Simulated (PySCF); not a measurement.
PySCF input:

```python
from pyscf import gto, scf, dft

mol = gto.M(
    atom='''
    C     0.00780358    0.53696486   -0.00372461
    C     0.00985896   -0.18844531    1.29236932
    C     0.01042448   -0.20636333   -1.28962507
    H    -0.19667664    1.60001769   -0.01114656
    H     0.17924347    0.48020137    2.13732987
    H     0.18018110    0.45049265   -2.14370979
    H    -0.94627277   -0.70455808    1.47473043
    H     0.78002945   -0.96799317    1.31426117
    H     0.78060211   -0.98613760   -1.30035846
    H    -0.94562886   -0.72496020   -1.46522451
    ''',
    basis='def2-tzvpd',
    charge=0,
    spin=1,
    verbose=4,
)

mf = scf.UHF(mol).density_fit(auxbasis='def2-universal-jkfit')
mf.conv_tol = 1e-9
mf.max_cycle = 100
mf.max_memory = 1500
mf.kernel()
if not mf.converged:
    mf = mf.newton()
    mf.kernel(mf.make_rdm1())
for _ in range(2):
    mo, _, stable, _ = mf.stability(return_status=True)
    if stable:
        break
    mf.kernel(mf.make_rdm1(mo, mf.mo_occ))
mf.analyze()
```

Task: Which total energy does the run end on?

Result: -117.68030 Eh (HF/def2-TZVPD).

It need not be the lowest isomer of its formula.
